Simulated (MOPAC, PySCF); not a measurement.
C4H8, SMILES `C(C)C=C` (C–C–C–C torsion 120°), neutral singlet in the gas phase. 

Cartesian coordinates (Å):
SMILES: C(C=C)C
```xyz
12

C      1.9154    -0.5514    -0.0064
C      0.7602    -0.2086    -0.5583
C     -0.5854    -0.4467     0.0412
C     -1.3607     0.8469     0.2637
H      1.9539    -1.0580     0.9534
H      2.8623    -0.3428    -0.4908
H      0.7670     0.3024    -1.5207
H     -1.1641    -1.0975    -0.6258
H     -0.4732    -0.9870     0.9860
H     -2.3531     0.6465     0.6736
H     -1.4910     1.3933    -0.6742
H     -0.8313     1.5030     0.9583
```
Charge 0, multiplicity 1.

All levels are single points at this geometry (PBE0-D3(BJ)/def2-TZVP); Pople sets use spherical d functions. Orbital energies aren't observables, and empty levels follow the basis.

PBE-D3(BJ)/def2-TZVP in PySCF gives HOMO (eV) = -6.25.

### Question
Estimate the HOMO (eV) from each of these levels: PBE0-D3(BJ)/def2-TZVP in PySCF; B3LYP/6-31G* in PySCF; HF/3-21G in PySCF; AM1 in MOPAC; PM6 in MOPAC.

### Answer

```tsv
level	HOMO (eV)
PBE0-D3(BJ)/def2-TZVP in PySCF	-7.37
B3LYP/6-31G* in PySCF	-6.82
HF/3-21G in PySCF	-9.74
AM1 in MOPAC	-10.11
PM6 in MOPAC	-10.10
```
